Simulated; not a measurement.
A trace of molecular dynamics of C₂H₄OS (8 atoms, charge 0, multiplicity 1).

Level of theory: RKS PBE-D4/def2-SVP.

- ensemble: NVE (velocity Verlet)
- starting velocities drawn for: 300 K
- seed: 10402

```json
{"time (fs)": "0.0", "T (K)": "300", "potential energy less start (eV)": "0.000", "conserved less start (meV/atom)": "0.00"}
{"time (fs)": "4.0", "T (K)": "169", "potential energy less start (eV)": "0.103", "conserved less start (meV/atom)": "0.13"}
{"time (fs)": "8.0", "T (K)": "117", "potential energy less start (eV)": "0.143", "conserved less start (meV/atom)": "0.15"}
{"time (fs)": "12.0", "T (K)": "219", "potential energy less start (eV)": "0.063", "conserved less start (meV/atom)": "0.04"}
{"time (fs)": "16.0", "T (K)": "252", "potential energy less start (eV)": "0.038", "conserved less start (meV/atom)": "0.08"}
{"time (fs)": "20.0", "T (K)": "245", "potential energy less start (eV)": "0.044", "conserved less start (meV/atom)": "0.15"}
{"time (fs)": "24.0", "T (K)": "298", "potential energy less start (eV)": "0.002", "conserved less start (meV/atom)": "0.09"}
{"time (fs)": "28.0", "T (K)": "336", "potential energy less start (eV)": "-0.028", "conserved less start (meV/atom)": "0.04"}
{"time (fs)": "32.0", "T (K)": "270", "potential energy less start (eV)": "0.024", "conserved less start (meV/atom)": "0.11"}
{"time (fs)": "36.0", "T (K)": "213", "potential energy less start (eV)": "0.068", "conserved less start (meV/atom)": "0.13"}
{"time (fs)": "40.0", "T (K)": "242", "potential energy less start (eV)": "0.045", "conserved less start (meV/atom)": "0.03"}
{"time (fs)": "44.0", "T (K)": "161", "potential energy less start (eV)": "0.109", "conserved less start (meV/atom)": "0.10"}
{"time (fs)": "48.0", "T (K)": "202", "potential energy less start (eV)": "0.077", "conserved less start (meV/atom)": "0.14"}
{"time (fs)": "52.0", "T (K)": "404", "potential energy less start (eV)": "-0.080", "conserved less start (meV/atom)": "0.04"}
{"time (fs)": "56.0", "T (K)": "414", "potential energy less start (eV)": "-0.088", "conserved less start (meV/atom)": "0.06"}
{"time (fs)": "60.0", "T (K)": "299", "potential energy less start (eV)": "0.002", "conserved less start (meV/atom)": "0.12"}
{"time (fs)": "64.0", "T (K)": "246", "potential energy less start (eV)": "0.042", "conserved less start (meV/atom)": "0.07"}
{"time (fs)": "68.0", "T (K)": "194", "potential energy less start (eV)": "0.083", "conserved less start (meV/atom)": "0.07"}
{"time (fs)": "72.0", "T (K)": "205", "potential energy less start (eV)": "0.074", "conserved less start (meV/atom)": "0.10"}
{"time (fs)": "76.0", "T (K)": "273", "potential energy less start (eV)": "0.021", "conserved less start (meV/atom)": "0.06"}
{"time (fs)": "80.0", "T (K)": "239", "potential energy less start (eV)": "0.048", "conserved less start (meV/atom)": "0.08"}
{"time (fs)": "84.0", "T (K)": "239", "potential energy less start (eV)": "0.048", "conserved less start (meV/atom)": "0.09"}
{"time (fs)": "88.0", "T (K)": "323", "potential energy less start (eV)": "-0.017", "conserved less start (meV/atom)": "0.08"}
{"time (fs)": "92.0", "T (K)": "328", "potential energy less start (eV)": "-0.021", "conserved less start (meV/atom)": "0.07"}
{"time (fs)": "96.0", "T (K)": "195", "potential energy less start (eV)": "0.083", "conserved less start (meV/atom)": "0.10"}
{"time (fs)": "100.0", "T (K)": "121", "potential energy less start (eV)": "0.140", "conserved less start (meV/atom)": "0.13"}
```

**Question.** Can this run be trusted? Judge the integration.

**Answer.** The conserved energy stayed within 0.18 meV per atom of its start (net change 0.13 meV per atom), so the integration is sound. A run of 0.1 ps of so small a system gives no equilibrium averages. The orbitals stay closed-shell, which can raise the energy where a bond breaks towards radicals; this wasn't checked here. The time step was 0.5 fs.

The run took 5.9 min on 1 thread of Arm Neoverse V2, on a shared host, peak memory 0.25 GiB.
